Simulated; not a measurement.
in.yaml

```yaml
crystal:
  periodic: [false, false, false]
  atoms:
    - {symbol: Ge, position_ang: [0.129459, 0.000000, 0.250650]}
    - {symbol: B, position_ang: [-0.846007, 0.000000, -1.452608]}
    - {symbol: H, position_ang: [-0.255677, 0.000000, -2.483383]}
basis:
  gaussian: {orbitals: def2-SVPD}
magnetization: {spin_polarized: false}
hamiltonian: {xc: {name: r2SCAN}}
correlation: {method: ccsd_t, electrons: outside_noble_gas}
```

```sh
$ dft run in.yaml --threads 1 --pin off --events-out ev --progress --plain --max-ram 2393MiB
```

(1) Roughly how long does this take on 1 thread of Intel Xeon Platinum 8259CL, shared host, and how much host memory?

```
649 factors; integrals over basis functions are off by at most 7.2e-4 eV
mean field evaluation 1: about -57194.8617 eV, gradient 2.9e1 eV
mean field evaluation 2: about -57194.8638 eV, gradient 2.9e1 eV
mean field evaluation 4: about -57197.3286 eV, gradient 8.1e0 eV
mean field evaluation 8: about -57197.5987 eV, gradient 4.4e0 eV
mean field evaluation 16: about -57197.8526 eV, gradient 2.1e-2 eV
mean field evaluation 32: about -57197.7024 eV, gradient 5.4e-1 eV
mean field evaluation 64: about -57197.7268 eV, gradient 1.4e0 eV
mean field -57197.85273710 eV, -2101.9823179915 hartree, gradient 1.6e-6 eV, S^2 0.000000; 6 other end points of the search recorded, 0 dependent functions left out; unrestricted orbitals would lower it
mean field evaluation 96: about -57149.5554 eV, gradient 5.5e0 eV
unrestricted determinant -57150.37374556 eV, -2100.2374972345 hartree, S^2 1.1938
15 core orbitals not correlated: weight in the atoms' cores, before any rotation towards them, 0.999 or more for the frozen orbitals, at most 0.000 for the correlated occupied ones
reference -57148.55050264 eV, -2100.1704942931 hartree; 4, 4 occupied and 47, 47 virtual orbitals, 649 factors
second order -4.54373940 eV of doubles, -0.22860645 eV of singles
cycle   1  -4.98640453 eV  change   -2.2e-1 eV  update   1.0e-1
cycle   2  -5.21715473 eV  change   -2.3e-1 eV  update   4.5e-2
cycle   3  -5.33482852 eV  change   -1.2e-1 eV  update   2.4e-2
cycle   4  -5.34147390 eV  change   -6.6e-3 eV  update   9.5e-3
cycle   5  -5.34494736 eV  change   -3.5e-3 eV  update   6.0e-3
cycle   6  -5.34458907 eV  change    3.6e-4 eV  update   3.8e-3
cycle   7  -5.34569660 eV  change   -1.1e-3 eV  update   2.0e-3
cycle   8  -5.34646126 eV  change   -7.6e-4 eV  update   1.0e-3
cycle   9  -5.34610397 eV  change    3.6e-4 eV  update   4.2e-4
cycle  10  -5.34612746 eV  change   -2.3e-5 eV  update   1.8e-4
cycle  11  -5.34622549 eV  change   -9.8e-5 eV  update   8.4e-5
cycle  12  -5.34622034 eV  change    5.1e-6 eV  update   4.1e-5
cycle  13  -5.34624514 eV  change   -2.5e-5 eV  update   2.4e-5
cycle  14  -5.34622622 eV  change    1.9e-5 eV  update   1.2e-5
cycle  15  -5.34622610 eV  change    1.2e-7 eV  update   7.3e-6
perturbative correction -0.30934546 eV, -0.0113682362 hartree
Total energy: -57154.20607420 eV, -2100.3783327145 hartree
```

Results:

(1) 12 s wall and 0.17 GiB.
